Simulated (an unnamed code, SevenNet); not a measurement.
**1T (CdI2-type) TaS2, undistorted three-atom cell (no charge-density wave): properties by level of theory**

```
level (code)              lattice constant a (Å)  lattice parameter c (Å)
------------------------  ----------------------  -----------------------
SevenNet-l3i5 (SevenNet)                       …                    6.715
LDA (unnamed code)                               3.293                    5.724
PBEsol (unnamed code)                            3.320                        …
PBE-D3(BJ) (unnamed code)                            …                        …
```

Q: Fill in the missing entries.

A: 
- SevenNet-l3i5 (SevenNet), lattice constant a (Å): 3.376
- PBEsol (unnamed code), lattice parameter c (Å): 5.939
- PBE-D3(BJ) (unnamed code), lattice constant a (Å): 3.328
- PBE-D3(BJ) (unnamed code), lattice parameter c (Å): 5.787

Caveats: the cell comes from a level without a dispersion term, which matters for the spacing of layers, chains or molecules (LDA, PBEsol, and SevenNet-l3i5, which was trained on PBE and PBE+U data). The unnamed code's density-functional and Hartree–Fock values are scalar-relativistic unless marked +SOC, with PAW data made under PBE.

The computed numbers hold no vibrational or temperature effects.
